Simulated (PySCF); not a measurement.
Gas-phase reaction: 2 CH3CHO (ethanal) + C4H8 (1-butene) ⇌ 2 C2H2 (acetylene) + 2 CH3OCH3

Method: PySCF energies (xtb for GFN2) plus ideal-gas RRHO corrections (1 bar). 'Table' is the NASA 1993 thermochemical table (part measured, part estimated). S°(298 K) at PBE0/def2-TZVP differs from the NASA 1993 table for C4H8 (1-butene) (-15 J/mol/K); whether the harmonic model or the table's entry is off was not settled. † marks an energy on the PBE0/def2-TZVP geometry and frequencies; other levels use their own. MP2 freezes the core. All species are closed-shell singlets. B3LYP is the form with VWN-RPA correlation. MP2 isn't extrapolated to the basis-set limit; its ΔH°(298 K) is 458.4 kJ in def2-SVP and 420.8 kJ in def2-TZVPP. The harmonic model lacks anharmonicity and excited electronic states, which grow with temperature; levels with a mode under 35 cm⁻¹ are left out. Internal rotation in CH3CHO (ethanal), C4H8 (1-butene), CH3OCH3 is treated as a harmonic vibration of one conformer, which makes the entropy rough.

log10 K (1 bar standard state):

| T (K) | table | B3LYP/def2-TZVP† | GFN2-xTB | M06-2X/def2-TZVP† | MP2/def2-SVP† |
|---|---|---|---|---|---|
| 600 | -31.2 | -31.0 | -22.0 | -29.5 | -33.9 |
| 1200 | -12.6 | -12.4 | -7.8 | -11.6 | -13.8 |
| 1600 | -8.0 | -7.7 | -4.2 | -7.2 | -8.8 |
| 2000 | -5.2 | -5.0 | -2.1 | -4.5 | -5.9 |
| 2500 | -3.0 | -2.8 | -0.5 | -2.4 | -3.5 |
Ten kJ in ΔG° is worth 0.87 decades in K at 600 K and 0.21 at 2500 K.
